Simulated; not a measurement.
The first iterations of a band of CH$_{6}$AlF (9 atoms, charge 0, multiplicity 1).

Level of theory: RKS B3LYP-D4/def2-SVP.

```json
{
  "movable images": "7",
  "climbing image": "yes",
  "spring": "5.0 eV/Å²",
  "optimiser": "quadratic models (default)",
  "start path": "through a guess of the saddle point",
  "force threshold": "0.03 eV/Å",
  "iteration limit": "60",
  "end points": "relaxed"
}
```

Initial state:

```xyz
9
Properties=species:S:1:pos:R:3
Al -0.469 -0.922 0.217
C -0.332 1.046 -0.017
H -1.118 -1.774 -0.959
H -0.415 -1.508 1.694
H 1.778 -0.174 -0.455
F 1.571 -1.077 -0.308
H 0.381 1.535 0.674
H -1.312 1.510 0.202
H -0.084 1.363 -1.047
```

Final state:

```xyz
9
Properties=species:S:1:pos:R:3
Al -0.161 -1.537 0.197
C 0.081 1.272 -0.151
H -1.190 -1.688 -0.988
H -0.516 -1.436 1.729
H 0.895 0.543 -0.297
F 1.462 -1.739 -0.185
H 0.404 1.998 0.607
H -0.860 0.814 0.197
H -0.114 1.773 -1.109
```

| iteration | highest image above the first end (eV) | largest band force component (eV/Å) |
| --- | --- | --- |
| 1 | 0.372 | 3.085 |
| 2 | 0.137 | 1.833 |

Q: Does the band converge within its limit, and where does its top end?

A: It converged. It ended after 7 iterations with the highest image 0.092 eV above the first end. A vibrational analysis at the climbing image gives 2 clearly imaginary modes (527i, 112i cm⁻¹): a point of higher order, so a lower path passes nearby. The orbitals stay closed-shell, which can raise the energy where a bond breaks towards radicals; this wasn't checked here.

Time of the run: 67 s on 2 threads of Arm Neoverse V1, on a shared host, peak memory 0.14 GiB.
